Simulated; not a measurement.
Input file for the program: R-BHLYP/def2-TZVPPD on HCl (SMILES Cl). Files ending in .json are basis or fitting sets from the Basis Set Exchange.

Input:
```yaml
crystal:
  periodic: [false, false, false]
  atoms:
    - {symbol: Cl, position_ang: [-0.16304302, 0.37938654, -0.10163354]}
    - {symbol: H, position_ang: [0.96354067, -0.22873307, -0.19614664]}
basis:
  gaussian:
    orbitals: def2-TZVPPD.json
hamiltonian:
  xc: {name: BHLYP}
scf: {lower_state_search: off}
```

It printed:

```
WARN dft: RAYON_NUM_THREADS=1 ignored (pool sized by the plan → 1); use --threads N
Functional definition: BHLYP
these checks for a lower state are left out or cut short: stability, starts, cluster_reference, orbital_swaps, neighbouring_geometries, increment
integrals: 0.01 GiB planned
414 factors; their error is unknown
mean field: 0.12 GiB planned
mean field evaluation 1: about -12539.1717 eV, gradient 9.4e0 eV
mean field evaluation 2: about -12539.3277 eV, gradient 7.1e0 eV
mean field evaluation 4: about -12539.4231 eV, gradient 1.7e-1 eV
mean field evaluation 8: about -12539.5006 eV, gradient 1.2e-3 eV
mean field -12539.50062878 eV, -460.8181485290 hartree, gradient 5.1e-6 eV, S^2 0.000000; 0 other end points of the search recorded, 0 dependent functions left out
reference -12539.50076157 eV, -460.8181534087 hartree; 9, 9 occupied and 59, 59 virtual orbitals, 414 factors
Total energy: -12539.50076157 eV, -460.8181534087 hartree
Checks for a lower state left out: stability, starts, cluster_reference, orbital_swaps, neighbouring_geometries, increment
```

The run converged.

Cost: about 0.6 core-seconds (a rough figure).
